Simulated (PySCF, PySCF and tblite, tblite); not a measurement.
# CH3CH2CF2CH3 (C₄H₈F₂): conformers and averaged spectra, part 2 of 2

PySCF and tblite. Atoms count from 0. Earlier steps stand in the parts before.

## Step 8: Couplings, conformer 2: B3LYP/pcJ-1+6-31G*

Job settings and geometry (Å):

```
{"job": {"xc": "B3LYP", "basis": {"default": "6-31G*", "H": "pcJ-1", "F": "pcJ-1"}, "nuclei": ["H", "F", "P", "Si", "B"], "kind": "j"}, "charge": 0, "multiplicity": 1}
C      1.831990    -0.075889     0.647656
C      0.706986    -0.004474    -0.369917
C     -0.668495     0.002699     0.267289
C     -1.828984     0.083393    -0.691048
F     -0.808963    -1.124809     1.025993
F     -0.748926     1.051082     1.138894
H      2.811891    -0.065984     0.149316
H      1.788917     0.778940     1.337487
H      1.759724    -0.995681     1.245395
H      0.792313     0.903900    -0.987498
H      0.746358    -0.863256    -1.058919
H     -2.765482     0.081289    -0.116782
H     -1.823614    -0.779901    -1.369851
H     -1.772863     1.007009    -1.282426
```

The program printed:

```text
coarse grid: 11480 points
cycle   1  E = -356.8672544668  dE =  4.933e-01  |g| = 7.756e-01  |ddm| = 2.873e+00
cycle   2  E = -356.7763710396  dE =  9.088e-02  |g| = 1.117e+00  |ddm| = 1.061e+00
cycle   3  E = -356.9734084259  dE = -1.970e-01  |g| = 9.106e-02  |ddm| = 6.112e-01
cycle   4  E = -356.9749751135  dE = -1.567e-03  |g| = 3.538e-02  |ddm| = 8.861e-02
cycle   5  E = -356.9752522110  dE = -2.771e-04  |g| = 4.150e-03  |ddm| = 2.825e-02
cycle   6  E = -356.9752554546  dE = -3.244e-06  |g| = 1.601e-03  |ddm| = 4.573e-03
final grid: 111016 points
cycle   7  E = -356.9634346864  dE = -9.877e-05  |g| = 8.698e-03  |ddm| = 2.325e-02
cycle   8  E = -356.9634217988  dE =  1.289e-05  |g| = 1.230e-02  |ddm| = 1.345e-02
cycle   9  E = -356.9634494276  dE = -2.763e-05  |g| = 8.970e-04  |ddm| = 7.692e-03
cycle  10  E = -356.9634495509  dE = -1.233e-07  |g| = 3.316e-04  |ddm| = 7.476e-04
cycle  11  E = -356.9634495735  dE = -2.261e-08  |g| = 3.458e-05  |ddm| = 2.284e-04
cycle  12  E = -356.9634495737  dE = -2.226e-10  |g| = 1.485e-05  |ddm| = 3.924e-05
converged SCF energy = -356.9634495737

Indirect spin-spin couplings (Hz)
  i      j    bonds     total        FC       PSO       DSO        SD
  4 F    5 F    2    208.003    39.757    93.542    -0.318    75.022
  4 F    6 H    4      0.741     1.409     0.696    -1.224    -0.141
  4 F    7 H    4     -0.507    -0.504     0.685    -0.402    -0.286
  4 F    8 H    4      1.098     1.332    -1.374     1.253    -0.113
  4 F    9 H    3     29.416    31.217     0.348    -2.055    -0.093
  4 F   10 H    3      2.234     0.859     1.701     0.049    -0.375
  4 F   11 H    3      9.812    10.259    -0.010     0.065    -0.501
  4 F   12 H    3      1.467     0.815     1.098    -0.070    -0.376
  4 F   13 H    3     39.832    41.692     0.328    -2.090    -0.098
  5 F    6 H    4      0.882     1.559     0.675    -1.214    -0.138
  5 F    7 H    4      1.251     1.484    -1.410     1.293    -0.117
  5 F    8 H    4     -0.550    -0.530     0.676    -0.410    -0.286
  5 F    9 H    3      1.708     0.324     1.726     0.004    -0.346
  5 F   10 H    3     28.674    30.468     0.354    -2.058    -0.090
  5 F   11 H    3      9.946    10.391    -0.008     0.069    -0.505
  5 F   12 H    3     39.861    41.723     0.326    -2.090    -0.098
  5 F   13 H    3      1.400     0.747     1.102    -0.082    -0.369
  6 H    7 H    2    -14.592   -14.089     1.924    -2.427         -
  6 H    8 H    2    -14.556   -14.052     1.929    -2.433         -
  6 H    9 H    3      4.170     4.292     0.241    -0.364         -
  6 H   10 H    3      3.820     3.958     0.268    -0.406         -
  6 H   11 H    5      0.256     0.633     1.025    -1.403         -
  6 H   12 H    5     -0.239     0.013     0.662    -0.914         -
  6 H   13 H    5     -0.241     0.009     0.654    -0.904         -
  7 H    8 H    2    -14.465   -14.019     1.711    -2.157         -
  7 H    9 H    3      3.816     3.948     0.198    -0.331         -
  7 H   10 H    3     15.934    16.835     1.767    -2.668         -
  7 H   11 H    5     -0.421    -0.128     0.942    -1.235         -
  7 H   12 H    5     -0.344     0.024     0.954    -1.322         -
  7 H   13 H    5     -0.185     0.029     0.567    -0.780         -
  8 H    9 H    3     15.933    16.833     1.768    -2.668         -
  8 H   10 H    3      4.185     4.300     0.165    -0.281         -
  8 H   11 H    5     -0.427    -0.133     0.943    -1.238         -
  8 H   12 H    5     -0.190     0.026     0.572    -0.787         -
  8 H   13 H    5     -0.339     0.029     0.952    -1.319         -
  9 H   10 H    2    -15.837   -15.613     1.474    -1.697         -
  9 H   11 H    4     -0.199     0.272     1.061    -1.532         -
  9 H   13 H    4      1.110     0.705    -1.087     1.492         -
 10 H   11 H    4     -0.242     0.230     1.062    -1.533         -
 10 H   12 H    4      1.112     0.712    -1.078     1.478         -
 11 H   12 H    2    -14.669   -14.193     1.788    -2.263         -
 11 H   13 H    2    -14.605   -14.127     1.792    -2.269         -
 12 H   13 H    2    -14.671   -14.204     1.862    -2.329         -
```

It took 19 s on 1 thread of Arm Neoverse V2, shared host.

Key values: HOMO -8.92 eV, LUMO 1.24 eV; dipole 2.23 D.

## Step 9: Boltzmann average: properties at PBE0/pcSseg-1

Job settings and geometry (Å):

```
{"job": {"study": "conf", "smiles": "CCC(C)(F)F", "search": {"seed": 5012, "n_embed": 60, "ff_keep": 14, "window": 3.0, "nmax": 2, "temps": [200, 250, 298.15, 350, 400], "t_ref": 298.15, "order": 0.002, "geom": true}, "level": {"nmr": {"xc": "PBE0", "basis": "pcSseg-1"}, "j": {"xc": "B3LYP", "basis": {"default": "6-31G*", "H": "pcJ-1", "F": "pcJ-1"}, "nuclei": ["H", "F", "P", "Si", "B"]}}, "kind": "conf"}, "charge": 0, "multiplicity": 1}
C     -1.666995    -0.005943    -0.177811
C     -0.457231    -0.907416    -0.348903
C      0.805614    -0.185902    -0.775785
C      1.341264     0.860198     0.168363
F      1.776305    -1.124224    -0.977849
F      0.584889     0.398365    -1.991044
H     -1.536148     0.711173     0.647038
H     -1.858052     0.565987    -1.097823
H     -2.565721    -0.599184     0.043514
H     -0.231259    -1.455266     0.579503
H     -0.646146    -1.665035    -1.126002
H      2.271225     1.269285    -0.249236
H      1.554268     0.414946     1.149660
H      0.618714     1.677162     0.292998
```

The program printed:

```text
conformer  sym    E(xTB)   E(DFT)   G(298.15 K)  weight  dipole/D
    1     C1      0.000    0.209    0.000   0.5335    2.300
    2     Cs      0.121    0.000    0.079   0.4665    2.199

mean shielding (ppm) by class
class atoms           200 K      250 K   298.15 K      350 K      400 K
  0 C  0            176.025    175.928    175.867     175.82    175.787
  1 C  1             150.49    150.493    150.494    150.495    150.496
  2 C  2             59.876      59.82     59.784     59.756     59.737
  3 C  3            159.895    160.026     160.11    160.173    160.218
  4 F  4,5           295.81    295.435    295.196    295.014    294.885
  5 H  6,7,8         30.196     30.201     30.204     30.206     30.208
  6 H  9,10          29.711     29.706     29.703       29.7     29.698
  7 H  11,12,13      29.811     29.813     29.814     29.815     29.815
```

It took 59 s on 1 thread of Arm Neoverse V2, shared host. This counts the runs that the step sums up.

The search (ETKDG and KDG, MMFF94s, GFN2-xTB) embedded 60 structures, kept 2 distinct ones after the force field and 2 after xTB; 2 were carried on (window 3.0 kcal/mol at the search's own energies). Energies: PBE0/pcSseg-1 with D3(BJ).

The conformers at 298 K:

```
no.  group  mirror pair  ΔE xTB  ΔE DFT    ΔG  weight (%)  μ (D)  C0–C1–C2–F4 (°)     A, B, C (GHz)
  1     C1          yes    0.00    0.21  0.00        53.3   2.30             -176  4.80, 2.68, 2.61
  2     Cs           no    0.12    0.00  0.08        46.7   2.20              -58  5.03, 2.69, 2.68
```

Energies in kcal/mol. ΔG holds xTB vibrations and rotation, symmetry numbers and mirror pairs.

Weights (%) by temperature:

```
no.  200 K  250 K  298 K  350 K  400 K
  1   47.9   51.2   53.3   55.0   56.1
  2   52.1   48.8   46.7   45.0   43.9
```

How the weights hang on the way they are made:

```
                      scheme    1   2  mean μ (D)
             DFT free energy   53  47        2.25
DFT energy, symmetry counted   58  42        2.26
            DFT energy alone   41  59        2.24
xTB energy, symmetry counted   71  29        2.27
             xTB free energy   67  33        2.27
       lowest conformer only  100   0        2.30
               equal weights   50  50        2.25
```

Shifts against references run at the same level (13C TMS 184.4, 19F CFCl3 177.2, 1H TMS 31.27 ppm of shielding), by class of atoms, at 298 K:

```
        atoms                                 environment   no. 1   no. 2  average  measured
           C2  fully substituted sp3 carbon bonded to 2 F   125.4   123.7    124.6         –
           C1                                     sp3 CH2    33.9    33.9     33.9         –
           C3                               methyl carbon    22.5    26.4     24.3         –
           C0                               methyl carbon     9.9     7.0      8.5         –
      H9, H10                      hydrogen on an sp3 CH2    1.64    1.48     1.56         –
H11, H12, H13                 hydrogen on a methyl carbon    1.43    1.48     1.45         –
   H6, H7, H8                 hydrogen on a methyl carbon    0.99    1.14     1.06         –
       F4, F5                     fluorine of a CF2 group  -112.7  -123.9   -117.9     -93.3
```

Measured: G. Saielli, R. Bini, A. Bagno, Computational 19F NMR. 2. Organic compounds, RSC Adv. 2014, ESI (exp. from Berger-Braun-Kalinowski 1994 and Everett 1995).

Couplings (Hz, B3LYP/pcJ-1+6-31G*; one pair named for each class), from conformers that hold 100 % of the weight:

```
   pair  bonds  no. 1  no. 2  average
  F4–F5      2  218.0  208.0    213.3
 H9–H10      2  -15.7  -15.8    -15.8
H11–H12      2  -14.7  -14.7    -14.7
  H6–H7      2  -14.7  -14.5    -14.6
 F4–H11      3   17.1   17.1     17.1
  F4–H9      3    6.0   29.0     16.7
 F4–H10      3   20.5    2.0     11.9
  H6–H9      3    8.3    8.0      8.2
```

Effective distances for nuclear Overhauser effects, ⟨r⁻⁶⟩^(−1/6) over all pairs of two classes (Å): H6···H9 2.64; H9···H11 3.08; H6···H11 3.48.

## Step 10: Shieldings, conformer 1: B3LPY/pcSseg-1

Job settings and geometry (Å):

```
{"job": {"xc": "B3LPY", "basis": "pcSseg-1", "kind": "nmr", "pop": false}, "charge": 0, "multiplicity": 1}
C     -1.666995    -0.005943    -0.177811
C     -0.457231    -0.907416    -0.348903
C      0.805614    -0.185902    -0.775785
C      1.341264     0.860198     0.168363
F      1.776305    -1.124224    -0.977849
F      0.584889     0.398365    -1.991044
H     -1.536148     0.711173     0.647038
H     -1.858052     0.565987    -1.097823
H     -2.565721    -0.599184     0.043514
H     -0.231259    -1.455266     0.579503
H     -0.646146    -1.665035    -1.126002
H      2.271225     1.269285    -0.249236
H      1.554268     0.414946     1.149660
H      0.618714     1.677162     0.292998
```

The program printed:

```text
KeyError: "LibXCFunctional: name 'B3LPY' not found."
```

Hardware: 1 thread of Arm Neoverse V2, shared host.

**What went wrong.** No functional is called B3LPY: the name is misspelt. Cure: type the name correctly.

## Step 11: Shieldings, conformer 2: B3LPY/pcSseg-1

Job settings and geometry (Å):

```
{"job": {"xc": "B3LPY", "basis": "pcSseg-1", "kind": "nmr", "pop": false}, "charge": 0, "multiplicity": 1}
C      1.831990    -0.075889     0.647656
C      0.706986    -0.004474    -0.369917
C     -0.668495     0.002699     0.267289
C     -1.828984     0.083393    -0.691048
F     -0.808963    -1.124809     1.025993
F     -0.748926     1.051082     1.138894
H      2.811891    -0.065984     0.149316
H      1.788917     0.778940     1.337487
H      1.759724    -0.995681     1.245395
H      0.792313     0.903900    -0.987498
H      0.746358    -0.863256    -1.058919
H     -2.765482     0.081289    -0.116782
H     -1.823614    -0.779901    -1.369851
H     -1.772863     1.007009    -1.282426
```

The program printed:

```text
KeyError: "LibXCFunctional: name 'B3LPY' not found."
```

Hardware: 1 thread of Arm Neoverse V2, shared host.

Why it failed: No functional is called B3LPY: the name is misspelt. Cure: type the name correctly.

## Step 12: Averages: properties at B3LPY/pcSseg-1 (faulty)

Job settings and geometry (Å):

```
{"job": {"study": "conf", "smiles": "CCC(C)(F)F", "search": {"seed": 5012, "n_embed": 60, "ff_keep": 14, "window": 3.0, "nmax": 2, "temps": [200, 250, 298.15, 350, 400], "t_ref": 298.15, "order": 0.002, "geom": true}, "level": {"nmr": {"xc": "B3LPY", "basis": "pcSseg-1"}, "change": "functional unknown or not served for shieldings", "top": 3}, "kind": "conf"}, "charge": 0, "multiplicity": 1}
C     -1.666995    -0.005943    -0.177811
C     -0.457231    -0.907416    -0.348903
C      0.805614    -0.185902    -0.775785
C      1.341264     0.860198     0.168363
F      1.776305    -1.124224    -0.977849
F      0.584889     0.398365    -1.991044
H     -1.536148     0.711173     0.647038
H     -1.858052     0.565987    -1.097823
H     -2.565721    -0.599184     0.043514
H     -0.231259    -1.455266     0.579503
H     -0.646146    -1.665035    -1.126002
H      2.271225     1.269285    -0.249236
H      1.554268     0.414946     1.149660
H      0.618714     1.677162     0.292998
```

The program printed:

```text
no average
```

It took 0.07 s on 1 thread of Arm Neoverse V2, shared host. This counts the runs that the step sums up.

No conformer has a converged result at this level, so there is no average. The input was wrong on purpose: functional unknown or not served for shieldings.

## Step 13: Summary of results

What follows sums up all 2 parts.

```
                               quantity                                                value
                             conformers  2; the first in weight is no. 1 (C1), 53 % at 298 K
                root-mean-square dipole                                               2.25 D
    averaged 13C shifts (PBE0/pcSseg-1)                           124.6, 33.9, 24.3, 8.5 ppm
     averaged 1H shifts (PBE0/pcSseg-1)                                 1.56, 1.45, 1.06 ppm
    averaged 19F shifts (PBE0/pcSseg-1)                                           -117.9 ppm
stages that failed or stayed incomplete                                                    3
```

What this shows: Conformer 1 leads with 53 % at 298 K, and its share goes from 48 % at 200 K to 56 % at 400 K. It is not the lowest in DFT energy (no. 2 is): its mirror image counts too, which doubles its weight. xTB puts no. 1 lowest, DFT no. 2. Among conformers over 5 %, C3 differs by 3.9 ppm, while the average moves by 0.3 ppm from 200 to 400 K. Against 1 measured 19F shift the average misses by 24.6 ppm, the leading conformer alone by 19.4 ppm. Vibration and solvent are missing from the shifts, so part of that gap is not the functional's. Among vicinal couplings, F4–H9 differs most between the conformers listed (6.0 for no. 1, 29.0 for no. 2; average 16.7 Hz).
